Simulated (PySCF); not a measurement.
A run for PySCF: R-HF/STO-3G on C3H8 (SMILES CCC), a point of a bond scan (R = 2.671 Å).

```python
from pyscf import gto, scf, dft, mp
from pyscf.data.elements import chemcore

mol = gto.M(
    atom='''
    C     1.19222135    0.50352766   -0.08927331
    C    -0.69725782   -1.38222446    0.00893438
    C    -2.10160071   -0.80355857    0.16071103
    H     2.18797648    0.06942217   -0.19783806
    H     1.02866630    1.17849944   -0.93317482
    H     1.18947642    1.10871673    0.82080666
    H    -0.49120602   -2.06106064    0.84188257
    H    -0.65076281   -1.99182181   -0.89842876
    H    -2.85819140   -1.58961302    0.19880404
    H    -2.18576559   -0.21472224    1.07760522
    H    -2.34657572   -0.14493953   -0.67637626
    ''',
    basis='sto-3g',
    charge=0, spin=0, verbose=3, max_memory=1800)
mf = scf.RHF(mol)
mf.conv_tol = 1e-8
mf.max_cycle = 100
mf.kernel()
if not mf.converged:
    mf = mf.newton().run(mf.mo_coeff, mf.mo_occ)
```

Problem. Give the final energy of this run.

Solution. -116.6146 hartree.
